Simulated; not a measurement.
# One shape, several levels: triplet C4H9Cl

Aim: a comparison of 3 runs (UHF/3-21G, UPBE0/cc-pVDZ, UMP2/cc-pVDZ) of triplet C4H9Cl. 

The results are computed with an electronic-structure code.

43 further runs of the same task are left out: 43 set aside as unsound or not needed. Runs told in other sessions of the task aren't counted.

**1. Starting point**

The species is C4H9Cl (14 atoms), meant as a triplet with charge 0. As SMILES of the parent species, `CCC(C)Cl`. The coordinates come from a PBE0-D4/def2-TZVP relaxation. This is one conformer, not always the lowest. That shape belongs to the parent species and isn't relaxed for this state.

Bond lengths: C1–C2 1.516 Å, C2–C3 1.515 Å, C3–C4 1.510 Å, C3–Cl5 1.805 Å, C1–H6 1.092 Å, C1–H7 1.091 Å, C1–H8 1.094 Å, C2–H9 1.097 Å, C2–H10 1.095 Å, C3–H11 1.093 Å, C4–H12 1.094 Å, C4–H13 1.092 Å, C4–H14 1.090 Å. Some angles: C1–C2–C3 114.5°, C2–C3–C4 113.1°, C2–C3–Cl5 110.0°, C4–C3–Cl5 108.9°, C1–C2–H9 109.7°, C1–C2–H10 110.5°, C3–C2–H9 106.6°, C3–C2–H10 108.6°, C2–C1–H6 110.9°, C2–C1–H7 111.1°.

**2. The energy at UHF/3-21G (run 1)**

File job.yaml:

```yaml
crystal:
  periodic: [false, false, false]
  atoms:
    - symbol: C
      position_ang: [-0.898350, 1.693310, 0.352980]
    - symbol: C
      position_ang: [0.152250, 0.603810, 0.447270]
    - symbol: C
      position_ang: [-0.121750, -0.611390, -0.415580]
    - symbol: C
      position_ang: [0.878330, -1.723800, -0.207410]
    - symbol: Cl
      position_ang: [-0.120760, -0.144680, -2.159400]
    - symbol: H
      position_ang: [-0.659980, 2.522130, 1.022450]
    - symbol: H
      position_ang: [-0.965140, 2.086800, -0.662610]
    - symbol: H
      position_ang: [-1.885540, 1.313510, 0.630810]
    - symbol: H
      position_ang: [0.222130, 0.245090, 1.481460]
    - symbol: H
      position_ang: [1.139670, 0.999590, 0.188160]
    - symbol: H
      position_ang: [-1.136720, -0.973550, -0.235740]
    - symbol: H
      position_ang: [0.845260, -2.056610, 0.834090]
    - symbol: H
      position_ang: [1.890510, -1.377260, -0.426300]
    - symbol: H
      position_ang: [0.660080, -2.576950, -0.850190]
basis:
  gaussian:
    orbitals: 3-21G.json
magnetization:
  spin_polarized: true
  initial_magnetization: 2
hamiltonian:
  xc: hf
accuracy: high
output: {orbitals: {seedname: orbitals}}
```

The basis set 3-21G is read from a file made from the Basis Set Exchange's data (not shown).

Command:

```sh
$ dft run job.yaml --threads 1 --pin off --max-ram 3480MiB --events-out events.jsonl --progress --plain --runs-dir runs
```

What it wrote:

```text
Warning: RAYON_NUM_THREADS=1 ignored (pool sized by the plan → 1); use --threads N
Functional definition: HF
  name "HF"
  exchange = exact_x
  correlation = 0
1667 factors; integrals over basis functions are off by at most 1.2e-8 eV
mean field evaluation 1: about -16673.7886 eV, gradient 1.7e1 eV
mean field evaluation 2: about -16674.4934 eV, gradient 1.7e1 eV
mean field evaluation 4: about -16677.1578 eV, gradient 3.1e0 eV
mean field evaluation 8: about -16677.6492 eV, gradient 3.9e-1 eV
mean field evaluation 16: about -16677.6633 eV, gradient 8.9e-4 eV
mean field evaluation 32: about -16677.6454 eV, gradient 8.4e-2 eV
mean field evaluation 64: about -16677.6232 eV, gradient 4.0e-1 eV
mean field evaluation 96: about -16677.5755 eV, gradient 8.1e-1 eV
mean field evaluation 128: about -16677.3447 eV, gradient 3.0e0 eV
mean field evaluation 160: about -16677.6631 eV, gradient 1.9e-2 eV
mean field -16677.66333196 eV, -612.8928229232 hartree, gradient 2.9e-8 eV, S^2 2.009629; 2 other end points of the search recorded, 0 dependent functions left out
reference -16677.66333196 eV, -612.8928229232 hartree; 26, 24 occupied and 41, 43 virtual orbitals, 1667 factors
Total energy: -16677.66333196 eV, -612.8928229232 hartree
```

Run time: 4.8 s. Hardware: 1 thread of Intel Xeon Platinum 8488C (Sapphire Rapids), shared host; peak memory 0.26 GiB.

**3. A single-point energy at UPBE0/cc-pVDZ (run 2)**

File molecule.yaml:

```yaml
basis:
  gaussian: {orbitals: cc-pVDZ}
crystal:
  periodic: [false, false, false]
  atoms:
    - {symbol: C, position_ang: [-0.898350, 1.693310, 0.352980]}
    - {symbol: C, position_ang: [0.152250, 0.603810, 0.447270]}
    - {symbol: C, position_ang: [-0.121750, -0.611390, -0.415580]}
    - {symbol: C, position_ang: [0.878330, -1.723800, -0.207410]}
    - {symbol: Cl, position_ang: [-0.120760, -0.144680, -2.159400]}
    - {symbol: H, position_ang: [-0.659980, 2.522130, 1.022450]}
    - {symbol: H, position_ang: [-0.965140, 2.086800, -0.662610]}
    - {symbol: H, position_ang: [-1.885540, 1.313510, 0.630810]}
    - {symbol: H, position_ang: [0.222130, 0.245090, 1.481460]}
    - {symbol: H, position_ang: [1.139670, 0.999590, 0.188160]}
    - {symbol: H, position_ang: [-1.136720, -0.973550, -0.235740]}
    - {symbol: H, position_ang: [0.845260, -2.056610, 0.834090]}
    - {symbol: H, position_ang: [1.890510, -1.377260, -0.426300]}
    - {symbol: H, position_ang: [0.660080, -2.576950, -0.850190]}
magnetization: {spin_polarized: true, initial_magnetization: 2}
hamiltonian: {xc: pbe0}
accuracy: high
output: {orbitals: {seedname: orbitals}}
```

Command:

```sh
$ dft run molecule.yaml --threads 1 --pin off --max-ram 3480MiB --events-out events.jsonl --progress --plain --runs-dir runs
```

What it wrote:

```text
Warning: RAYON_NUM_THREADS=1 ignored (pool sized by the plan → 1); use --threads N
Functional definition: PBE0
  name "PBE0"
  parameter a = 0.25
  parameter kappa = 0.804
  parameter beta = 0.06672455060314922
  exchange = (1 - a)*pbe_x(kappa = kappa, mu = beta*pi^2/3) + a*exact_x
  correlation = pbe_c(beta = beta)
2977 factors; integrals over basis functions are off by at most 4.0e-9 eV
mean field evaluation 1: about -16792.2149 eV, gradient 4.3e1 eV
mean field evaluation 2: about -16776.6605 eV, gradient 6.5e1 eV
mean field evaluation 4: about -16801.5782 eV, gradient 3.3e0 eV
mean field evaluation 8: about -16802.0059 eV, gradient 3.5e-1 eV
mean field evaluation 16: about -16802.0069 eV, gradient 6.5e-3 eV
mean field evaluation 32: about -16802.0070 eV, gradient 2.1e-4 eV
mean field -16802.00698533 eV, -617.4623679016 hartree, gradient 3.6e-8 eV, S^2 2.004290; 4 other end points of the search recorded, 0 dependent functions left out
reference -16802.00698819 eV, -617.4623680065 hartree; 26, 24 occupied and 93, 95 virtual orbitals, 2977 factors
Total energy: -16802.00698819 eV, -617.4623680065 hartree
```

It took 51 s on 1 thread of Intel Xeon Platinum 8488C (Sapphire Rapids), shared host; peak memory 0.76 GiB.

**4. The energy at UMP2/cc-pVDZ (run 3)**

File run.yaml:

```yaml
crystal:
  periodic: [false, false, false]
  atoms:
    - {symbol: C, position_ang: [-0.898350, 1.693310, 0.352980]}
    - {symbol: C, position_ang: [0.152250, 0.603810, 0.447270]}
    - {symbol: C, position_ang: [-0.121750, -0.611390, -0.415580]}
    - {symbol: C, position_ang: [0.878330, -1.723800, -0.207410]}
    - {symbol: Cl, position_ang: [-0.120760, -0.144680, -2.159400]}
    - {symbol: H, position_ang: [-0.659980, 2.522130, 1.022450]}
    - {symbol: H, position_ang: [-0.965140, 2.086800, -0.662610]}
    - {symbol: H, position_ang: [-1.885540, 1.313510, 0.630810]}
    - {symbol: H, position_ang: [0.222130, 0.245090, 1.481460]}
    - {symbol: H, position_ang: [1.139670, 0.999590, 0.188160]}
    - {symbol: H, position_ang: [-1.136720, -0.973550, -0.235740]}
    - {symbol: H, position_ang: [0.845260, -2.056610, 0.834090]}
    - {symbol: H, position_ang: [1.890510, -1.377260, -0.426300]}
    - {symbol: H, position_ang: [0.660080, -2.576950, -0.850190]}
basis:
  gaussian:
    orbitals: cc-pVDZ
correlation:
  method: mp2
  frozen_orbitals: {C: 1, Cl: 5, H: 0}
accuracy: high
magnetization:
  spin_polarized: true
  initial_magnetization: 2
```

Command:

```sh
$ dft run run.yaml --threads 1 --pin off --max-ram 3480MiB --events-out events.jsonl --progress --plain --runs-dir runs
```

What it wrote:

```text
Warning: RAYON_NUM_THREADS=1 ignored (pool sized by the plan → 1); use --threads N
[... 4 set-up lines as earlier in the session ...]
2977 factors; integrals over basis functions are off by at most 4.0e-9 eV
mean field evaluation 1: about -16757.3692 eV, gradient 2.1e1 eV
mean field evaluation 2: about -16757.5916 eV, gradient 2.1e1 eV
mean field evaluation 4: about -16761.1833 eV, gradient 4.2e0 eV
mean field evaluation 8: about -16761.6629 eV, gradient 4.6e-1 eV
mean field evaluation 16: about -16761.6740 eV, gradient 3.7e-3 eV
mean field evaluation 32: about -16761.6725 eV, gradient 5.1e-2 eV
mean field evaluation 64: about -16761.6717 eV, gradient 9.3e-2 eV
mean field -16761.67405777 eV, -615.9801601523 hartree, gradient 2.2e-8 eV, S^2 2.015708; 4 other end points of the search recorded, 0 dependent functions left out
9 core orbitals not correlated: weight in the atoms' cores, before any rotation towards them, 1.000 or more for the frozen orbitals, at most 0.000 for the correlated occupied ones
reference -16761.67405777 eV, -615.9801601523 hartree; 17, 15 occupied and 93, 95 virtual orbitals, 2977 factors
second order -19.06349717 eV of doubles, -0.00000000 eV of singles
Total energy: -16780.73755494 eV, -616.6807307516 hartree
```

Run time: 21 s. Hardware: 1 thread of Intel Xeon Platinum 8488C (Sapphire Rapids), shared host; peak memory 0.61 GiB.

**5. Overview of the runs**

| run | level | frozen core orbitals | energy (Eh) | HOMO energy (eV) | ⟨S²⟩ | wall time |
| --- | --- | --- | --- | --- | --- | --- |
| 1 | UHF/3-21G | – | -612.892823 | -4.48 | 2.010 | 4.8 s |
| 2 | UPBE0/cc-pVDZ | – | -617.462368 | -1.45 | 2.004 | 51 s |
| 3 | UMP2/cc-pVDZ | 9 | -616.680731 | – | 2.016 | 21 s |

**6. What came out**

```
                                          quantity          value
                               run 3: total energy  -616.68073 Eh
run 3: correlation energy (9 core orbitals frozen)     -700.6 mEh
          run 3: ⟨S²⟩ of the reference determinant          2.016
```

All runs together took 77 s, the longest 51 s.
